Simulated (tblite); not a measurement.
C2H6O, charge -1, doublet, at the geometry of the source list (a state made from the parent by changing its charge; the spin is typed, not shown lowest); tblite with GFN1-xTB.

Here is a job for tblite.
```
$ tblite run mol.xyz --method gfn1 --charge -1 --spin 1 --guess eeq --json tblite.json --no-restart

# file mol.xyz
9

C      1.16640000     0.05490000    -0.08030000
O     -0.03540000     0.25290000    -0.77830000
C     -1.17010000    -0.02840000    -0.00110000
H      1.26910000    -0.98730000     0.24800000
H      1.22750000     0.70680000     0.80050000
H      1.97150000     0.29950000    -0.76960000
H     -1.17600000    -1.07450000     0.33100000
H     -2.03540000     0.15660000    -0.63370000
H     -1.21760000     0.61960000     0.88340000
```

Output, abridged:

```
xTB calculator
 | screened Coulomb repulsion
 | Coulomb electrostatics
 |  * isotropic Klopman-Ohno-Mataga-Nishimoto electrostatics
 |  * onsite third-order electrostatics
 | DFT-D3(BJ) dispersion correction

halogen bonding energy    0.0000000000000E+00 Eh
repulsion energy          1.1324666439398E-01 Eh
dispersion energy        -1.7214797842025E-03 Eh
number of electrons       2.1000000000000E+01 e
integral cutoff           1.9731147476801E+01 bohr

------------------------------------------------------------
  cycle        total energy    energy error   density error
------------------------------------------------------------
      1     -12.11365140177  -1.2225177E+01   4.8860109E-01
      2     -12.16712562631  -5.3474225E-02   2.8735879E-01
      3     -12.17019471835  -3.0690920E-03   1.0190819E-01
      4     -12.15317336077   1.7021358E-02   6.7600759E-02
      5     -12.13275203100   2.0421330E-02   8.3512088E-02
      6     -12.16974325179  -3.6991221E-02   2.5550013E-02
      7     -12.17356762527  -3.8243735E-03   2.5903905E-03
      8     -12.17271597156   8.5165371E-04   1.1683244E-02
      9     -12.17357356084  -8.5758928E-04   2.3520306E-03
     10     -12.17356608989   7.4709464E-06   2.3347638E-03
     11     -12.17359924768  -3.3157794E-05   2.6644740E-04
     12     -12.17359954786  -3.0017365E-07   3.7795129E-05
     13     -12.17359954459   3.2623575E-09   4.1030667E-05
     14     -12.17359955414  -9.5488204E-09   9.5044263E-06
------------------------------------------------------------

electronic energy        -1.2285124738753E+01 Eh
total energy             -1.2173599554144E+01 Eh

Post processing:
 | Mayer-Wiberg bond orders

[Info] JSON dump of results written to 'tblite.json'
```
